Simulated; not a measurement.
## Structure relaxation of Mg3S

Method: DFT PBE, scalar-relativistic, plane waves, PAW. Cutoff 420 eV, Γ-centred k mesh, Gaussian smearing, no spin polarisation in the final step.

The start puts Mg3S on the Cu3Au (L1_2) structure type (Pm-3m, No. 221), with S in place of Au, Mg in place of Cu, at a guessed volume.

```yaml
crystal:
  lattice:
    - [4.22200, 0.00000, 0.00000]
    - [0.00000, 4.22200, 0.00000]
    - [0.00000, 0.00000, 4.22200]
  atoms:
    - { symbol: Mg, position: [0.00000, 0.50000, 0.50000] }
    - { symbol: Mg, position: [0.50000, 0.00000, 0.50000] }
    - { symbol: Mg, position: [0.50000, 0.50000, 0.00000] }
    - { symbol: S, position: [0.00000, 0.00000, 0.00000] }
```

Cell and atoms relax at zero pressure; the relaxation can't lower the symmetry of the start. After a coarse first stage the cell is made exact in the group found at 0.06 Å.

Energies over the elements count from the elements' standard structures at the same level, with no empirical corrections.

Question: What does it relax into?

Answer: It keeps Pm-3m (No. 221). The result has the Cu3Au (L1_2) structure. Conventional cell: a = 4.370 Å. Mg has 4 S at 3.09 Å and 8 Mg at 3.09 Å; around S lie 12 Mg at 3.09 Å.

Space group Pm-3m (No. 221). a = 4.370 Å, b = 4.370 Å, c = 4.370 Å, α = 90.00°, β = 90.00°, γ = 90.00°
```tsv
atom	site	symmetry	x	y	z
Mg	3c	4/mm.m	0.0000	0.5000	0.5000
S	1a	m-3m	0.0000	0.0000	0.0000
```

Question: What are its volume, energy, density and gap?

Answer: The volume per atom is 20.86 Å³ and the density is 2.09 g/cm³. The energy over the elements is -0.17 eV/atom and the gap on the 10×10×10 mesh is 0 eV (a metal).

The final run used a 10×10×10 mesh on its 4-atom cell and 0.10 eV smearing. For metals, differences of a few meV/atom aren't resolved. A structure relaxed within its symmetry needn't be a true minimum.

Cost: 3 runs of about 0.36 core-minutes in all, on Intel Xeon Platinum 8259CL (Skylake/Cascade Lake) (shared hosts).